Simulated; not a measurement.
C4H8N2 can be A, `C=C(C)NC=N`, or B, `CNCC=C=N`.

Computed with an electronic-structure code on PBE0-D4/def2-TZVP structures; ΔE is electronic, products minus reactants. CCSD(T)/CBS is the MP2 limit (def2-TZVPP, def2-QZVPP) plus CCSD(T) − MP2 in def2-TZVPP, frozen cores. DFT in def2-TZVPP. B3LYP here is the variant with VWN-RPA as its local correlation; programs differ in this. Each species was taken in one conformer, which may not be the lowest.

A:

```xyz
14

C     1.521    1.084   -0.947
C     0.468    0.421   -0.457
C    -0.823    0.314   -1.195
N     0.578   -0.195    0.791
C    -0.322   -0.923    1.516
N    -1.511   -1.196    1.165
H     1.461    1.569   -1.910
H     2.458    1.158   -0.405
H    -1.646    0.729   -0.613
H    -0.737    0.848   -2.141
H    -1.085   -0.728   -1.384
H     1.475   -0.082    1.232
H     0.127   -1.249    2.462
H    -1.963   -1.749    1.885
```

B:

```xyz
14

C    -0.4504    1.2319    1.1610
N    -1.3817    0.6697    0.2088
C    -0.7524    0.0106   -0.9176
C     0.0957   -1.1998   -0.5906
C     1.4011   -1.1904   -0.6341
N     2.6093   -1.1958   -0.8082
H    -1.0027    1.6844    1.9867
H     0.1260    2.0255    0.6762
H     0.2646    0.5062    1.5779
H    -2.0145    0.0311    0.6738
H    -0.1374    0.7482   -1.4408
H    -1.5407   -0.2915   -1.6131
H    -0.3909   -2.1157   -0.2709
H     3.1742   -0.9145   -0.0091
```

Problem. Which isomer does CCSD(T)/CBS put lower? Give the gap. (Best estimate.)

Solution. Computed: A, by 23.5 kcal/mol.

Problem. Give E(B) − E(A) in kcal/mol with r2SCAN-D4, HF/def2-TZVPP, MP2/def2-TZVPP, PBE0-D4, B3LYP, B2PLYP, CCSD(T)/def2-TZVPP. (Best estimate.)

Solution. Computed: r2SCAN-D4 23.5, HF/def2-TZVPP 23.1, MP2/def2-TZVPP 23.2, PBE0-D4 23.4, B3LYP 22.6, B2PLYP 22.9, CCSD(T)/def2-TZVPP 22.8. None reverses the order clearly.

Largest T1 diagnostic: 0.013.

From PBE to PBE0 (25 % exact exchange), in def2-TZVPP and without D4, E(B) − E(A) moves by +0.8 kcal/mol. The D4 term adds +0.8 kcal/mol with B3LYP and +0.4 kcal/mol with PBE0; it sums over pairs of atoms, weighted by their polarisabilities, and B3LYP, whose exchange is more repulsive, gets the larger term.

Wall times of runs on species here (14 atoms): PBE0-D4/def2-TZVPP single point (2 runs), 3.8 to 3.9 s each; r2SCAN-D4/def2-TZVPP single point (2 runs), 6 s each; MP2/def2-QZVPP single point (2 runs), 40 s each; PBE0-D4/def2-TZVP relaxation (2 runs), 28 to 63 s each; CCSD(T)/def2-TZVPP single point (2 runs), 18 min each. They ran on 4 threads of Arm Neoverse V1. The hosts were shared, so the times are rough. The program was a development build.
